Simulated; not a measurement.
This was printed by a script on the program's Python interface, for harmonic frequencies at the relaxed geometry of C3H4S2, SMILES CSC=C=S. What did the script look like? Use (for the species named): Hartree-Fock, cc-pVDZ basis, multiplicity 1.

```xyz
9

C    -1.4506    0.3060   -0.1311
S    -0.3470   -0.6999   -1.1705
C     0.9334   -0.7940    0.0764
C     1.8997    0.0800    0.0878
S     3.0929    1.1623    0.1016
H    -0.9619    1.2701    0.1223
H    -1.7020   -0.2433    0.8004
H    -2.3859    0.5133   -0.6902
H     0.9215   -1.5945    0.8033
```

Output of `python freq_c3h4s2.py`:
```text
step   1  E = -24787.870393 eV  max force 1.7935 eV/A
step   2  E = -24787.912399 eV  max force 1.1961 eV/A
step   3  E = -24788.000293 eV  max force 0.7863 eV/A
step   4  E = -24788.016089 eV  max force 0.4913 eV/A
step   5  E = -24788.031414 eV  max force 0.0677 eV/A
step   6  E = -24788.032351 eV  max force 0.0334 eV/A
step   7  E = -24788.032680 eV  max force 0.0102 eV/A
step   8  E = -24788.032768 eV  max force 0.0188 eV/A
step   9  E = -24788.032784 eV  max force 0.0058 eV/A
step  10  E = -24788.032794 eV  max force 0.0033 eV/A
step  11  E = -24788.032795 eV  max force 0.0023 eV/A
bond        before    after (A)
C0-S1        1.8194   1.8199
C0-H5        1.1102   1.0881
C0-H6        1.1102   1.0889
C0-H7        1.1092   1.0900
S1-C2        1.7897   1.7789
C2-C3        1.3030   1.3047
C2-H8        1.0814   1.0833
C3-S4        1.6110   1.5583
frequencies (1/cm): 57 145 195 276 457 516 734 753 810 977 1042 1065 1283 1454 1563 1578 1931 3198 3298 3308 3341
imaginary modes: 0  zero-point energy: 1.7345 eV
H(298 K) - E = 1.9286 eV
S(298 K, 1 bar) = 337.7 J/(mol K) with symmetry number 1
```

The script that was run (others could print the same):

`freq_c3h4s2.py`:
```python
'''Vibrations of C3H4S2.'''

import dft as az
from ase import Atoms
from ase.thermochemistry import IdealGasThermo
import numpy as np


def main() -> None:
    geometry_ang = [
        ('C', [-1.4506, 0.306, -0.1311]),
        ('S', [-0.347, -0.6999, -1.1705]),
        ('C', [0.9334, -0.794, 0.0764]),
        ('C', [1.8997, 0.08, 0.0878]),
        ('S', [3.0929, 1.1623, 0.1016]),
        ('H', [-0.9619, 1.2701, 0.1223]),
        ('H', [-1.702, -0.2433, 0.8004]),
        ('H', [-2.3859, 0.5133, -0.6902]),
        ('H', [0.9215, -1.5945, 0.8033]),
    ]
    mol = az.Crystal.molecule()
    for symbol, xyz in geometry_ang:
        mol = mol.atom(symbol, xyz)

    calculation = mol.calculation()
    calculation = calculation.basis(gaussian='cc-pVDZ').functional('HF')
    symbols = [site.symbol for site in mol.cartesian_sites]
    start = np.array([site.position_ang for site in mol.cartesian_sites], dtype=float)
    def progress(event):
        if event['event'] == 'relax_step':
            row = event['data']
            print(f'step {row["step"]:3d}  E = {row["lagrangian_ev"]:.6f} eV  max force {row["allowed_force_max_ev_ang"]:.4f} eV/A')


    report = calculation.relax(force_tolerance=0.003, max_steps=100).session().plan().execute(on_event=progress).report
    end = np.array(report['positions_ang'])

    print('bond        before    after (A)')
    for i, j in [(0, 1), (0, 5), (0, 6), (0, 7), (1, 2), (2, 3), (2, 8), (3, 4)]:
        d0, d1 = (np.linalg.norm(xyz[i] - xyz[j]) for xyz in (start, end))
        print(f'{symbols[i]}{i}-{symbols[j]}{j}'.ljust(10), f'{d0:8.4f} {d1:8.4f}')

    # same settings at the minimum
    minimum = az.Crystal.molecule()
    for symbol, xyz in zip(symbols, end):
        minimum = minimum.atom(symbol, xyz.tolist())
    vibrating = (
        minimum.calculation()
        .basis(gaussian='cc-pVDZ')
        .functional('HF')
        .phonons(temperatures=(100, 500, 100))
    )
    vib = vibrating.run().report['vibrations']
    sums = vib['harmonic_sums']
    modes = [m['omega_inv_cm'] for m in sums['modes_at_gamma'] if m['rigid_motion'] == 'no']
    print('frequencies (1/cm):', ' '.join(f'{w:.0f}' for w in modes))
    print('imaginary modes:', sum(w < 0 for w in modes), ' zero-point energy:', round(sums['zero_point_energy_ev'], 4), 'eV')
    # rigid rotor and ideal gas, symmetry number taken as one
    gas = IdealGasThermo(vib_energies=[w / 8065.544 for w in modes if w > 0], geometry='linear' if len(modes) == 3 * len(symbols) - 5 else 'nonlinear',
                         atoms=Atoms(symbols, positions=end), symmetrynumber=1, spin=0.0)
    print(f'H(298 K) - E = {gas.get_enthalpy(298.15, verbose=False):.4f} eV')
    print(f'S(298 K, 1 bar) = {96485.33 * gas.get_entropy(298.15, 1e5, verbose=False):.1f} J/(mol K) with symmetry number 1')


if __name__ == '__main__':
    main()
```

Notes:
- Total energies depend on the basis set; only differences at equal settings carry meaning.
- The frequencies are harmonic and unscaled, in a modest basis. The result belongs to the one conformer reached from this start, and soft torsions count as harmonic oscillators.
- The entropy takes a symmetry number of 1; a symmetric molecule's is lower by R ln(sigma).
- The whole script took 2.1 min on 1 thread of Arm Neoverse V2, with other jobs on the host, peak memory 0.32 GiB.

(A comment or docstring line of the script was reworded after the run, the code is as it ran; lines on the test bed's own set-up are left out of the output.)
